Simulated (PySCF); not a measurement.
# Run times of cluster calculations

Single jobs in PySCF with density fitting, those on clusters of several parts including the runs of the parts alone, on shared hosts, each launched as `OMP_NUM_THREADS=1 python cluster_run.py task.json out`; times are rough.

| system (of a reaction: its main species) | parts or species | job | basis functions | threads × CPU | wall time | peak memory (GiB) |
| --- | --- | --- | --- | --- | --- | --- |
| C3H5BF and carbon dioxide | 2 | interaction energy with counterpoise and decomposition, PBE0-D3(BJ)/def2-SVPD | 209 | 1 × Arm Neoverse N1 | 100 s | 0.61 |
| C4H5FOSi and arsine | 2 | NMR shieldings, PBE0/pcSseg-1, charges and field gradients | 207 | 1 × Arm Neoverse N1 | 94 s | 1.1 |
| AlH2O2F | 4 | reaction energy, RI-MP2/def2-TZVPD | 181 | 1 × Arm Neoverse N1 | 5 s | 0.43 |
| carbon disulfide and chlorine | 2 | interaction energy with counterpoise and decomposition, wB97M-D3(BJ)/def2-TZVPD, grids of densities and orbitals | 221 | 1 × Arm Neoverse N1 | 70 s | 0.62 |
| AlCl and arsine | 2 | core levels, SCAN, 2 core holes | 120 | 1 × Arm Neoverse N1 | 17 s | 0.48 |

```json
{"system (of a reaction: its main species)": "bromine and ammonia", "parts or species": "2", "job": "core levels, SCAN, 1 core hole", "basis functions": "114", "threads × CPU": "1 × Arm Neoverse N1"}
{"system (of a reaction: its main species)": "carbon disulfide and carbon monoxide", "parts or species": "2", "job": "interaction energy with counterpoise and decomposition, PBE0-D3(BJ)/def2-TZVPD", "basis functions": "206", "threads × CPU": "1 × Arm Neoverse N1"}
{"system (of a reaction: its main species)": "GeF4(-)", "parts or species": "1", "job": "EPR g and hyperfine tensors, B3LYP/IGLO-III on F, def2-TZVP-core on Ge", "basis functions": "223", "threads × CPU": "1 × Arm Neoverse N1"}
```

Question: Estimate wall time and peak memory of the jobs in the second table.

Answer: bromine and ammonia, core levels: 8 s, 0.48 GiB; carbon disulfide and carbon monoxide, interaction energy with counterpoise and decomposition: 26 s, 0.66 GiB; GeF4(-), EPR g and hyperfine tensors: 110 s, 0.72 GiB.
